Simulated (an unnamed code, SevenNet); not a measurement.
# Chalcopyrite CdSnP2: equilibrium lattice constant a by level of theory

No measured value is used here.

```csv
level (code),value (Å)
SevenNet-l3i5 (SevenNet),5.986
LDA (unnamed code),5.828
PBE (unnamed code),5.979
PBE-D3(BJ) (unnamed code),5.905
PBE-D4 (unnamed code),5.904
r²SCAN-D4 (unnamed code),5.911
HSE06 (unnamed code),5.934
```

SevenNet-l3i5, LDA, PBE, PBE-D3(BJ), PBE-D4, r²SCAN-D4, HSE06: the relaxation could not lower the start's symmetry, so the cell can be a saddle point above a distorted one. Cutoffs and k meshes differ between the levels. The unnamed code's density-functional and Hartree–Fock values are scalar-relativistic unless marked +SOC, with PAW data made under PBE.

Machine-learned potentials (SevenNet-l3i5) are trained on DFT data, which may include these solids.

The unnamed code is a program for electronic structure.
